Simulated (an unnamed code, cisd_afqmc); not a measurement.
Species: Zn, charge 0, singlet.

Wanted: first ionisation energy (Zn+ (doublet) against Zn (singlet)), in eV. Open shells are spin-unrestricted; no spin-orbit coupling. The -DK rows use spin-free X2C, correlate 3s3p of the metal (1s2s2p frozen) and give its partners the cc-pVXZ-DK valence sets. AFQMC is phaseless with a CISD trial state; ± is one standard error, without the phaseless bias. Outlying blocks are dropped, and bars are widened where a walk drifts. Over all cases where full CI ran beside it in this data, AFQMC minus full CI had a median of +0.1 mEh and passed +0.4 mEh in a tenth of the cases. CBS(X,Y): correlation extrapolated as X^-3, Hartree-Fock from the larger set. A bracket is a step between two methods taken in the basis named. The functionals are non-relativistic, so their misses hold any scalar relativity. Double hybrids freeze cores in their MP2 part. Open-shell metal atoms are single determinants, not pure terms.

Measured: 9.39 eV (NIST values in pymatgen's periodic table), between the lowest fine-structure levels.

```tsv
level	program	first ionisation energy (eV)	error against that value
HF/cc-pwCVQZ-DK	unnamed code	7.78	-1.61
CAM-B3LYP/def2-TZVPD	unnamed code	9.34	-0.05
B2GP-PLYP/def2-TZVPD	unnamed code	9.01	-0.38
CCSD(T)/aug-cc-pwCVQZ-DK	unnamed code	9.39	0.00
AFQMC/CISD/cc-pwCVTZ-DK	cisd_afqmc	9.22 ± 0.02	-0.17
CCSD(T)/CBS(cc-pwCVTZ-DK,cc-pwCVQZ-DK) + [AFQMC/CISD - CCSD(T)]/cc-pwCVTZ-DK	unnamed code + cisd_afqmc	9.37 ± 0.02	-0.02
```

The unnamed code is an electronic-structure program.
